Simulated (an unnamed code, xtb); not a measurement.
Breaking the O1–O2 bond in O2 (multiplicity 3 held). Energies count from the point at 1.204 Å.


Unrestricted levels (U-) break spin symmetry where that is lower. Active spaces are followed from rest. Curves can end on different states.

Cores are frozen in the correlated methods.

The values were computed with the unnamed code (Gaussian orbitals); xtb for the GFN methods. Each number belongs to the level named beside it. The GFN methods have no spin term and hold the electronic entropy of 300 K.

Energies in eV.

```tsv
R (Å)	GFN2-xTB	U-MP2/cc-pVDZ	U-CCSD/cc-pVDZ	SC-NEVPT2 on CASSCF(12,8)/cc-pVDZ	FIC-MRCISD+Q on CASSCF(12,8)/cc-pVDZ
0.963	4.32	4.87	4.64	4.78	4.79
1.084	0.82	1.00	0.84	0.93	0.94
1.204	0.00	0.00	0.00	0.00	0.00
1.325	0.41	1.28	0.42	…	0.30
1.445	1.37	2.55	1.31	1.09	1.05
1.626	3.14	4.99	2.78	2.44	2.33
1.806	4.88	5.76	4.04	…	3.39
2.107	7.19	5.98	4.82	4.56	4.31
2.408	8.66	6.02	4.91	4.71	4.45
2.770	9.54	6.04	4.92	4.73	4.46
3.251	9.92	6.05	4.92	4.73	4.47
3.854	9.96	6.06	4.93	4.74	4.48
4.817	9.96	6.07	4.94	4.74	4.48
```

Q: Complete the blanks.

A: 
- 1.806, SC-NEVPT2 on CASSCF(12,8)/cc-pVDZ: 3.58
- 1.325, SC-NEVPT2 on CASSCF(12,8)/cc-pVDZ: 0.31

Doubts at one or more of the structures used: a spin-contaminated determinant (U-MP2/cc-pVDZ, U-CCSD/cc-pVDZ); T1 above 0.05 (U-CCSD/cc-pVDZ); the program's own flag: large difference (U-CCSD/cc-pVDZ); the program's own flag: other amplitudes (U-CCSD/cc-pVDZ).

The unnamed code is a quantum-chemistry and plane-wave program.
